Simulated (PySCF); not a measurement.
Gas-phase reaction: SiH2F2 + C2H2 (acetylene) + ethylsilane + 2 F ⇌ 2 (CH3)2SiF2

Energies from PySCF (xtb for GFN2), thermal terms from the rigid-rotor harmonic-oscillator model, ideal gas at 1 bar. † marks an energy on the PBE0/def2-TZVP geometry and frequencies; other levels use their own. Open shells (unrestricted): F (multiplicity 2); the rest are closed-shell singlets. GFN2 has no spin-polarisation term. Spin-orbit splitting is ignored; it lowers the true energy and changes the entropy of F.

PBE0/def2-QZVP† gives ΔH°(298 K) = -1432 kJ.

Problem. What do HF/def2-TZVP†, PBE/def2-TZVP†, GFN2-xTB give?

Solution. HF/def2-TZVP†: -1127 kJ; PBE/def2-TZVP†: -1443 kJ; GFN2-xTB: -1069 kJ. For scale, ΔH°(298 K) is -1432 kJ at this level, -1434 kJ at ωB97M-V/def2-TZVP†, and runs from -1658 to -1069 kJ over the 19 levels computed.
